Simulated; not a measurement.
Job for the program: R-revPBE/def2-TZVPP on C2H7N (SMILES CNC).

Input:
```yaml
crystal:
  periodic: [false, false, false]
  atoms:
    - {symbol: C, position_ang: [1.20842483, 0.03650880, -0.14659848]}
    - {symbol: N, position_ang: [0.02859990, -0.45011433, 0.54863952]}
    - {symbol: C, position_ang: [-1.21374584, -0.04632633, -0.08828366]}
    - {symbol: H, position_ang: [1.26531308, -0.42904683, -1.13366016]}
    - {symbol: H, position_ang: [2.10566923, -0.24555448, 0.40572222]}
    - {symbol: H, position_ang: [1.22061417, 1.12923099, -0.29516819]}
    - {symbol: H, position_ang: [0.04089987, -0.13308945, 1.50983380]}
    - {symbol: H, position_ang: [-1.28602411, -0.51618628, -1.07229426]}
    - {symbol: H, position_ang: [-2.06205715, -0.38820209, 0.50598599]}
    - {symbol: H, position_ang: [-1.30769397, 1.04277999, -0.23417677]}
basis:
  gaussian:
    orbitals: def2-TZVPP
hamiltonian:
  xc: {name: revPBE}
scf: {lower_state_search: off}
```

### Question
Give the final energy of this run.

### Answer
-135.1727 hartree.
